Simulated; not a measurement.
The same path of C₄H₆O₂ (12 atoms, charge 0, multiplicity 1) was run twice with different band settings. Lost on the way: C3–H10. Made: O4–H10.

These are results of an electronic-structure code, RKS PBE0-D4/def2-SVP, not measurements.

Relaxed end points:

```xyz
12
Properties=species:S:1:pos:R:3
C 0.126 -0.894 1.097
C -0.013 0.158 0.039
C 1.250 0.770 -0.483
O 2.346 0.320 -0.289
C -1.169 0.206 -0.877
O -1.056 1.113 0.182
H 0.767 -1.710 0.734
H -0.858 -1.297 1.373
H 0.601 -0.472 1.994
H 1.077 1.703 -1.080
H -1.063 0.626 -1.887
H -1.932 -0.577 -0.771
```

```xyz
12
Properties=species:S:1:pos:R:3
C 0.149 -0.817 1.037
C -0.189 0.272 0.054
C 0.840 1.140 -0.559
O 2.002 0.553 -0.413
C -1.378 0.145 -0.834
O -1.414 0.959 0.288
H 0.875 -1.519 0.606
H -0.757 -1.365 1.331
H 0.597 -0.384 1.944
H 2.670 1.108 -0.837
H -1.391 0.657 -1.804
H -1.928 -0.805 -0.778
```

Common settings: movable images 5; climbing image yes; spring 5.0 eV/Å²; optimiser quadratic models (default); start path through a guess of the saddle point; iteration limit 60; end points relaxed.

| run | force threshold |
| --- | --- |
| 1 | 0.03 eV/Å |
| 2 | 0.5 eV/Å |

(1) What does each run give, and how far can it be trusted?

Answers

(1) Run 1: converged after 14 iterations, highest image 3.691 eV above the first end. Neighbouring images differ by up to 1.7 eV, so the band resolves the path poorly. A vibrational analysis at the climbing image gives one clearly imaginary mode, 1985i cm⁻¹: a first-order saddle point.
Run 2: converged after 9 iterations, highest image 3.699 eV above the first end. The threshold of 0.5 eV/Å is loose, so the images may lie well off the minimum-energy path. Neighbouring images differ by up to 1.7 eV, so the band resolves the path poorly. The order of the stationary point at the top wasn't checked.
The orbitals stay closed-shell, which can raise the energy where a bond breaks towards radicals; this wasn't checked here.

Wall-clock times: PBE0-D4/def2-SVP relaxation (2 runs, 12 atoms), 35 s each; PBE0-D4/def2-SVP vibrational analysis, 2.2 min; PBE0-D4/def2-SVP path search (2 runs, 12 atoms), 2.2 to 3.2 min each. They ran on 2 threads of Arm Neoverse V2. Launch command: `dft run input.yaml --threads 2 --pin off --max-ram 3072MiB --backend cpu --events-out ev --progress --plain --runs-dir out`. Each time covers all that its run computed. The hosts were shared, and the program was a development build.
